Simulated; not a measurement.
An input meant for the cluster C₄H₅⁺ (charge 1, singlet; scaled by 0.92).

```yaml
crystal:
  periodic: [false, false, false]
  atoms:
    - {symbol: C, position_ang: [-1.262294, 0.297345, -0.414781]}
    - {symbol: C, position_ang: [-0.085482, -0.037264, -0.047001]}
    - {symbol: C, position_ang: [1.046558, 0.232999, 0.616859]}
    - {symbol: C, position_ang: [-0.787048, -0.806128, -0.786851]}
    - {symbol: H, position_ang: [1.672630, -0.566444, 0.659769]}
    - {symbol: H, position_ang: [-0.598365, -1.371300, -1.251174]}
    - {symbol: H, position_ang: [-0.898365, -1.671300, -1.301174]}
    - {symbol: H, position_ang: [1.516604, 1.007708, 0.137059]}
    - {symbol: H, position_ang: [0.827432, 0.585271, 1.550632]}
basis:
  gaussian: {orbitals: cc-pVDZ}
total_charge: 1
hamiltonian: {xc: {name: wB97M-V}}
output: {forces: true}
```

```sh
$ dft run in.yaml --threads 4 --pin off --events-out ev --progress --plain --max-ram 3916MiB
```

It prints (some lines left out):

```
Functional definition: wB97M-V
742 factors; integrals over basis functions are off by at most 7.5e-4 eV
256 factors; integrals over basis functions are off by at most 4.5e-6 eV
mean field evaluation 1: about -4192.5587 eV, gradient 4.8e1 eV
mean field evaluation 2: about -4196.4541 eV, gradient 2.8e1 eV
mean field evaluation 4: about -4198.2501 eV, gradient 1.5e0 eV
mean field evaluation 8: about -4198.2545 eV, gradient 7.7e-2 eV
mean field evaluation 16: about -4198.2546 eV, gradient 1.6e-4 eV
mean field -4198.25459670 eV, -154.2830107496 hartree, gradient 5.1e-5 eV, S^2 0.000000; 0 other end points of the search recorded, 0 dependent functions left out
reference -4198.25462916 eV, -154.2830119426 hartree; 14, 14 occupied and 67, 67 virtual orbitals, 742 factors
Total energy: -4198.25462916 eV, -154.2830119426 hartree
Atom 0 at    -1.262294     0.297345    -0.414781 Å, force   -12.487326     9.676265    -0.203740 eV/Å
Atom 1 at    -0.085482    -0.037264    -0.047001 Å, force     5.438139    -2.007183     1.904644 eV/Å
Atom 2 at     1.046558     0.232999     0.616859 Å, force     1.778134    -0.118593     0.841278 eV/Å
Atom 3 at    -0.787048    -0.806128    -0.786851 Å, force    -5.435712    20.725471    18.693721 eV/Å
Atom 4 at     1.672630    -0.566444     0.659769 Å, force     2.277657    -2.556755     0.255122 eV/Å
Atom 5 at    -0.598365    -1.371300    -1.251174 Å, force    40.834436     4.942877   -15.634207 eV/Å
Atom 6 at    -0.898365    -1.671300    -1.301174 Å, force   -33.257407   -34.546712    -7.473344 eV/Å
Atom 7 at     1.516604     1.007708     0.137059 Å, force     1.563702     2.611138    -1.452285 eV/Å
Atom 8 at     0.827432     0.585271     1.550632 Å, force    -0.711623     1.273493     3.068812 eV/Å
Dipole moment:     0.380069    -0.891333    -0.375645 e Å
```

(1) What is wrong with this run?

Answers

(1) One atom was put on top of another. Self-consistency was reached. The result belongs to that input, not to the species as meant.

Cost: the calculation behind this (9 atoms in its input) took 2.1 s on 4 threads of Arm Neoverse V2. The host was shared, and the program was a development build.
